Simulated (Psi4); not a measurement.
# C4H5F (SMILES C=CC(=C)F), step by step, part 3 of 3

Psi4 1.11. Earlier steps stand in the parts before.

## 5. Overview of the runs

```
run                                                                  level  geom maxiter  max force g convergence  energy (Eh)  dipole moment (D)  HOMO energy (eV)  LUMO energy (eV)  wall time
  1                                      PBE-D4/def2-SVP (density fitting)            60                   0.0005  -254.743732               1.18             -5.79             -1.94       45 s
  2                                    PBE0-D4/def2-TZVP (density fitting)            50                   0.0002  -255.048966               1.35             -7.01             -1.08       45 s
  3                                    PBE0-D4/def2-TZVP (density fitting)             –                        –  -255.048966               1.35                 –                 –     13 min
  4                                    PBE-D4/def2-TZVPP (density fitting)             –                        –  -255.037107               1.23             -5.97             -2.01       38 s
  5                                 r2SCAN-D4/def2-TZVPP (density fitting)             –                        –  -255.199165               1.29             -6.14             -1.86       98 s
  6                                  B3LYP-D4/def2-TZVPP (density fitting)             –                        –  -255.353431               1.35             -6.80             -1.30       31 s
  7                                   PBE0-D4/def2-TZVPP (density fitting)             –                        –  -255.050717               1.35             -7.01             -1.08       35 s
  8                                   wB97M-V/def2-TZVPP (density fitting)             –                        –  -255.235511               1.35             -9.18              0.93       89 s
  9  CCSD(T)/def2-TZVPP (density fitting, density fitting for correlation)             –                        –  -254.837884                  –             -9.18              2.64     16 min
 10      MP2/def2-QZVPP (density fitting, density fitting for correlation)             –                        –  -254.842497                  –             -9.19              2.47       14 s
```

## 6. What came out

What follows sums up all 3 parts.

```
                                                           quantity          value
                               run 10, MP2/def2-QZVPP: total energy  -254.84250 Eh
        run 10, MP2/def2-QZVPP: HOMO energy (Hartree–Fock orbitals)       -9.19 eV
        run 10, MP2/def2-QZVPP: LUMO energy (Hartree–Fock orbitals)        2.47 eV
      run 10, MP2/def2-QZVPP: HOMO–LUMO gap (Hartree–Fock orbitals)       11.66 eV
run 10, MP2/def2-QZVPP: correlation energy (5 core orbitals frozen)     -950.9 mEh
```

In words: Over runs 3, 4, 5, 6, 7, 8 the dipole moment (its size) runs from 1.23 D (PBE-D4/def2-TZVPP) to 1.35 D (B3LYP-D4/def2-TZVPP). Over runs 4, 5, 6, 7, 8 the HOMO–LUMO gap runs from 3.96 eV (PBE-D4/def2-TZVPP) to 10.12 eV (wB97M-V/def2-TZVPP). Totals of different functionals can't be ranked against each other. All runs together took 36 min, the longest 16 min.

Hardware for the timed runs behind this: 2 threads of AMD EPYC 7R43 (Zen 3). The hosts were shared with other jobs.
